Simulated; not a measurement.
Input file:

```yaml
crystal:
  periodic: [false, false, false]
  atoms:
    - {symbol: Ge, position_ang: [0.000000, -0.021938, 0.687166]}
    - {symbol: N, position_ang: [0.000000, 0.374628, -1.228580]}
    - {symbol: N, position_ang: [0.000000, -0.360400, -2.231759]}
    - {symbol: H, position_ang: [0.000000, 1.383317, -1.436414]}
basis:
  gaussian: {orbitals: cc-pVDZ}
magnetization: {spin_polarized: true, initial_magnetization: 1}
correlation: {method: ccsd_t, electrons: outside_noble_gas}
accuracy: high
```

```sh
$ dft run in.yaml --threads 1 --pin off --events-out ev --progress --plain --max-ram 2393MiB
```

Task: Roughly how long does this take on 1 thread of Arm Neoverse N1, shared host, and how much host memory?

Result: 3.4 min wall and 0.24 GiB.

```
1277 factors; integrals over basis functions are off by at most 4.4e-9 eV
mean field evaluation 1: about -59440.0590 eV, gradient 3.0e1 eV
mean field evaluation 2: about -59440.1712 eV, gradient 3.0e1 eV
mean field evaluation 4: about -59446.0761 eV, gradient 1.1e1 eV
mean field evaluation 8: about -59448.4316 eV, gradient 6.5e-1 eV
mean field evaluation 16: about -59448.4620 eV, gradient 6.7e-5 eV
mean field evaluation 32: about -59448.4620 eV, gradient 2.9e-4 eV
mean field evaluation 64: about -59449.1193 eV, gradient 3.3e-3 eV
mean field evaluation 96: about -59449.5679 eV, gradient 1.3e-8 eV
mean field evaluation 128: about -59448.4620 eV, gradient 5.8e-5 eV
mean field evaluation 160: about -59447.3669 eV, gradient 2.3e-6 eV
...
cycle  11  -10.04218844 eV  change    1.2e-8 eV  update   4.3e-8
cycle  12  -10.04218850 eV  change   -6.1e-8 eV  update   1.0e-7
cycle  13  -10.04218851 eV  change   -8.3e-9 eV  update   4.4e-8
cycle  14  -10.04218850 eV  change    1.0e-8 eV  update   2.3e-8
cycle  15  -10.04218849 eV  change    1.1e-8 eV  update   1.5e-8
cycle  16  -10.04218847 eV  change    1.2e-8 eV  update   9.3e-9
cycle  17  -10.04218846 eV  change    1.0e-8 eV  update   5.5e-9
cycle  18  -10.04218846 eV  change    6.2e-9 eV  update   2.9e-9
cycle  19  -10.04218846 eV  change    2.1e-9 eV  update   1.5e-9
cycle  20  -10.04218845 eV  change    1.1e-9 eV  update  9.1e-10
perturbative correction -0.38918660 eV, -0.0143023437 hartree
WARN: the results are in doubt because among natural orbitals full CI differs from the method by +0.123 eV
Total energy: -59459.99922881 eV, -2185.1146682237 hartree
In doubt: among natural orbitals full CI differs from the method by +0.123 eV
```
